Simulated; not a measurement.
**How the smallest direct gap on the k points sampled of cubic perovskite BaTiO₃ (cubic high-temperature phase) moves with the method**

No measured gap is used here.

| level (code) | value (eV) | cell (Å³/atom) |
|---|---|---|
| LDA+SOC | 1.77 | 12.81 |
| PBEsol+SOC | 1.81 | 12.81 |
| PBE-D4 | 1.92 | 12.76 |
| rVV10 | 1.88 | 13.11 |
| r²SCAN+SOC | 2.22 | 12.81 |
| r²SCAN0 | 4.31 | 12.81 |
| Hartree–Fock | 11.95 | 12.81 |

At these levels the smallest gap is indirect and lower: LDA+SOC 1.71, PBEsol+SOC 1.75, PBE-D4 1.82, rVV10 1.76, r²SCAN+SOC 2.14, r²SCAN0 4.24 eV. Computed values are for a static lattice. Levels without +SOC have no spin–orbit coupling; where heavier elements are present it shifts gaps, mostly down, and can invert bands.  PBE-D4, rVV10: the relaxation could not lower the start's symmetry, so the cell can be a saddle point above a distorted one. Values are at the measured cell; PBE-D4 at the level's own relaxed cell; rVV10 at the level's own equilibrium cell. Cutoffs and k meshes differ between the levels. The program's density-functional and Hartree–Fock values are scalar-relativistic unless marked +SOC, with PAW data made under PBE.

The program is a code for electronic structure.
